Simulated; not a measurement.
Relaxation of H3Si (intended: SMILES [SiH3]; every atom displaced at random, sigma 0.40 A). Method: frozen-core MP2/def2-TZVP, unrestricted.

Input:
```yaml
crystal:
  periodic: [false, false, false]
  atoms:
    - { symbol: Si, position_ang: [-0.1932, 0.3597, 0.4188] }
    - { symbol: H, position_ang: [-0.4145, 1.8841, -0.2563] }
    - { symbol: H, position_ang: [1.306, -0.1849, 0.0523] }
    - { symbol: H, position_ang: [-0.6982, -2.0588, -0.2149] }
basis:
  gaussian: { orbitals: def2-TZVP }
correlation:
  method: mp2
scf:
  omitted_lower_state_checks: [cluster_reference, increment]
magnetization:
  spin_polarized: true
  initial_magnetization: 1
relax:
  f_tol: 0.004
  max_steps: 150
  escape_saddle: false
```

Output:

```
[...]
the calculation of the forces begins
relax step   2: F+E_penalty+E_count = -7908.57805745 eV  Δ(F+E_penalty+E_count) = -6.037e-1 eV  max|allowed force component| = 1.400e0 eV/Å  Δτ_max = 0.1946 Å  (38 SCF iters, accepted)
these checks for a lower state are left out or cut short: starts, cluster_reference, orbital_swaps, neighbouring_geometries, increment
integrals: 0.01 GiB planned
403 factors; integrals over basis functions are off by at most 5.5e-4 eV
mean field: 0.08 GiB planned
mean field -7906.56533052 eV, -290.5609166340 hartree, gradient 1.2e-6 eV, S^2 0.899635; 0 other end points of the search recorded, 0 dependent functions left out
5 core orbitals not correlated
reference -7906.56533052 eV, -290.5609166340 hartree; 4, 3 occupied and 46, 47 virtual orbitals, 403 factors
densities: 0.07 GiB planned
second order -2.82219608 eV of doubles, -0.00000000 eV of singles
the calculation of the forces begins
relax step   3: F+E_penalty+E_count = -7909.38752659 eV  Δ(F+E_penalty+E_count) = -8.095e-1 eV  max|allowed force component| = 3.612e0 eV/Å  Δτ_max = 0.1951 Å  (43 SCF iters, accepted)
these checks for a lower state are left out or cut short: starts, cluster_reference, orbital_swaps, neighbouring_geometries, increment
integrals: 0.01 GiB planned
405 factors; integrals over basis functions are off by at most 7.2e-4 eV
mean field: 0.08 GiB planned
mean field -7907.53864111 eV, -290.5966851385 hartree, gradient 1.7e-6 eV, S^2 0.756133; 0 other end points of the search recorded, 0 dependent functions left out
5 core orbitals not correlated
reference -7907.53864111 eV, -290.5966851385 hartree; 4, 3 occupied and 46, 47 virtual orbitals, 405 factors
densities: 0.07 GiB planned
second order -2.97034537 eV of doubles, -0.00000000 eV of singles
the calculation of the forces begins
relax step   4: F+E_penalty+E_count = -7910.50898647 eV  Δ(F+E_penalty+E_count) = -1.121e0 eV  max|allowed force component| = 3.107e0 eV/Å  Δτ_max = 0.1951 Å  (38 SCF iters, accepted)
these checks for a lower state are left out or cut short: starts, cluster_reference, orbital_swaps, neighbouring_geometries, increment
integrals: 0.01 GiB planned
404 factors; integrals over basis functions are off by at most 7.4e-4 eV
mean field: 0.08 GiB planned
mean field evaluation 64: about -7908.2903 eV, gradient 2.0e-6 eV
mean field -7908.29032507 eV, -290.6243090146 hartree, gradient 2.0e-6 eV, S^2 0.755183; 0 other end points of the search recorded, 0 dependent functions left out
5 core orbitals not correlated
reference -7908.29032507 eV, -290.6243090146 hartree; 4, 3 occupied and 46, 47 virtual orbitals, 404 factors
densities: 0.07 GiB planned
second order -2.94542436 eV of doubles, -0.00000000 eV of singles
the calculation of the forces begins
relax step   5: F+E_penalty+E_count = -7911.23574943 eV  Δ(F+E_penalty+E_count) = -7.268e-1 eV  max|allowed force component| = 9.638e-1 eV/Å  Δτ_max = 0.1961 Å  (34 SCF iters, accepted)
these checks for a lower state are left out or cut short: starts, cluster_reference, orbital_swaps, neighbouring_geometries, increment
integrals: 0.01 GiB planned
404 factors; integrals over basis functions are off by at most 5.5e-4 eV
mean field: 0.08 GiB planned
mean field -7908.62013437 eV, -290.6364292829 hartree, gradient 2.1e-6 eV, S^2 0.754515; 0 other end points of the search recorded, 0 dependent functions left out
5 core orbitals not correlated
reference -7908.62013437 eV, -290.6364292829 hartree; 4, 3 occupied and 46, 47 virtual orbitals, 404 factors
densities: 0.07 GiB planned
second order -2.91263488 eV of doubles, -0.00000000 eV of singles
the calculation of the forces begins
relax step   6: F+E_penalty+E_count = -7911.53276925 eV  Δ(F+E_penalty+E_count) = -2.970e-1 eV  max|allowed force component| = 2.139e-1 eV/Å  Δτ_max = 0.2000 Å  (28 SCF iters, accepted)
these checks for a lower state are left out or cut short: starts, cluster_reference, orbital_swaps, neighbouring_geometries, increment
integrals: 0.01 GiB planned
404 factors; integrals over basis functions are off by at most 5.4e-4 eV
mean field: 0.08 GiB planned
mean field -7908.63284030 eV, -290.6368962173 hartree, gradient 2.7e-6 eV, S^2 0.754826; 0 other end points of the search recorded, 0 dependent functions left out
5 core orbitals not correlated
reference -7908.63284030 eV, -290.6368962173 hartree; 4, 3 occupied and 46, 47 virtual orbitals, 404 factors
densities: 0.07 GiB planned
second order -2.91426427 eV of doubles, -0.00000000 eV of singles
the calculation of the forces begins
relax step   7: F+E_penalty+E_count = -7911.54710457 eV  Δ(F+E_penalty+E_count) = -1.434e-2 eV  max|allowed force component| = 3.621e-2 eV/Å  Δτ_max = 0.0405 Å  (27 SCF iters, accepted)
these checks for a lower state are left out or cut short: starts, cluster_reference, orbital_swaps, neighbouring_geometries, increment
integrals: 0.01 GiB planned
404 factors; integrals over basis functions are off by at most 5.4e-4 eV
mean field: 0.08 GiB planned
mean field -7908.63276513 eV, -290.6368934547 hartree, gradient 2.4e-6 eV, S^2 0.754870; 0 other end points of the search recorded, 0 dependent functions left out
5 core orbitals not correlated
reference -7908.63276513 eV, -290.6368934547 hartree; 4, 3 occupied and 46, 47 virtual orbitals, 404 factors
densities: 0.07 GiB planned
second order -2.91457268 eV of doubles, -0.00000000 eV of singles
the calculation of the forces begins
relax step   8: F+E_penalty+E_count = -7911.54733781 eV  Δ(F+E_penalty+E_count) = -2.332e-4 eV  max|allowed force component| = 1.268e-2 eV/Å  Δτ_max = 0.0053 Å  (28 SCF iters, accepted)
these checks for a lower state are left out or cut short: starts, cluster_reference, orbital_swaps, neighbouring_geometries, increment
integrals: 0.01 GiB planned
404 factors; integrals over basis functions are off by at most 5.4e-4 eV
mean field: 0.08 GiB planned
mean field evaluation 96: about -7908.6327 eV, gradient 2.1e-6 eV
mean field -7908.63273369 eV, -290.6368922992 hartree, gradient 1.2e-6 eV, S^2 0.754871; 0 other end points of the search recorded, 0 dependent functions left out
5 core orbitals not correlated
reference -7908.63273369 eV, -290.6368922992 hartree; 4, 3 occupied and 46, 47 virtual orbitals, 404 factors
densities: 0.07 GiB planned
second order -2.91460899 eV of doubles, -0.00000000 eV of singles
the calculation of the forces begins
relax step   9: F+E_penalty+E_count = -7911.54734267 eV  Δ(F+E_penalty+E_count) = -4.867e-6 eV  max|allowed force component| = 1.340e-3 eV/Å  Δτ_max = 0.0004 Å  (21 SCF iters, accepted)
these checks for a lower state are left out or cut short: cluster_reference, increment
integrals: 0.01 GiB planned
404 factors; integrals over basis functions are off by at most 5.4e-4 eV
mean field: 0.08 GiB planned
mean field -7908.63273369 eV, -290.6368922992 hartree, gradient 1.2e-6 eV, S^2 0.754871; 1 other end points of the search recorded, 0 dependent functions left out
5 core orbitals not correlated
reference -7908.63273369 eV, -290.6368922992 hartree; 4, 3 occupied and 46, 47 virtual orbitals, 404 factors
densities: 0.07 GiB planned
second order -2.91460899 eV of doubles, -0.00000000 eV of singles
the calculation of the forces begins
Total energy: -7911.54734267 eV, -290.7440022038 hartree
Atom 0 at    -0.057678     0.017745     0.331334 Å, force     0.001011    -0.000611    -0.000079 eV/Å
Atom 1 at    -0.601847     1.244417    -0.285347 Å, force     0.000079    -0.000378    -0.000082 eV/Å
Atom 2 at     1.403016    -0.075902     0.134079 Å, force    -0.001340     0.000184     0.000072 eV/Å
Atom 3 at    -0.743391    -1.186160    -0.180165 Å, force     0.000249     0.000805     0.000089 eV/Å
Dipole moment:    -0.001503     0.000471     0.008460 e Å
Checks for a lower state left out: cluster_reference, increment
```

Vibrations at the relaxed geometry, end of the output:

```
5 core orbitals not correlated
reference -7908.63277380 eV, -290.6368937734 hartree; 4, 3 occupied and 46, 47 virtual orbitals, 403 factors
densities: 0.07 GiB planned
second order -2.91455836 eV of doubles, -0.00000000 eV of singles
the calculation of the forces begins
Total energy: -7911.54734155 eV, -290.7440021625 hartree
Atom 0 at    -0.057678     0.017745     0.331334 Å, force     0.001006    -0.000614    -0.000077 eV/Å
Atom 1 at    -0.601847     1.244417    -0.285347 Å, force     0.000078    -0.000376    -0.000083 eV/Å
Atom 2 at     1.403016    -0.075902     0.134079 Å, force    -0.001334     0.000184     0.000071 eV/Å
Atom 3 at    -0.743391    -1.186160    -0.180165 Å, force     0.000250     0.000807     0.000090 eV/Å
Dipole moment:    -0.001503     0.000471     0.008460 e Å
Vibrations: 800.15 961.81 961.88 2279.10 2312.00 2312.17 cm⁻¹, zero-point energy 0.596805 eV
Checks for a lower state left out: cluster_reference, increment
```

Outcome: the intended bonds are there; minimum. <S²> of the reference = 0.75. Bonds are judged by distance (1.2 times the sum of covalent radii, 1.32 for bridging hydrogen, 1.5 where pieces are held stiffly; atoms across a flat four-ring of two O, N, S or halogen bridges, and doubly bridged s-block atoms, are not joined).
